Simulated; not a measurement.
The Li1–Li2 bond of Li2 is stretched (multiplicity 1).


Correlated levels freeze the cores.

The values were computed with an electronic-structure code (Gaussian orbitals). Values without a source in brackets are computed.

Energies above the point at 2.722 Å (the B3LYP-D3(BJ) bond length), FCI/cc-pVTZ (kcal/mol): 1.32 at 2.450 Å; 1.23 at 2.994 Å; 23.75 at 10.888 Å.

Take the last value as the depth D of a Morse curve D(1 − e^(−a(R − R₀)))², fit a and R₀ to the two near points, and test it at 3.675 and 4.764 Å.


With D = 23.7, both near points (counted from the curve's value at 2.722 Å) are met by a = 0.87 Å⁻¹ and R₀ = 2.695 Å, so k = 2Da² = 36 kcal/(mol Å²). The curve then gives 7.8 and 16.5 kcal/mol; the level itself gives 8.6 and 18.8, so Morse is off by -0.8 and -2.3.

Doubts at one or more of the structures used: the program's own flag: above unrestricted (FCI/cc-pVTZ).

The program is a quantum-chemistry and plane-wave code.
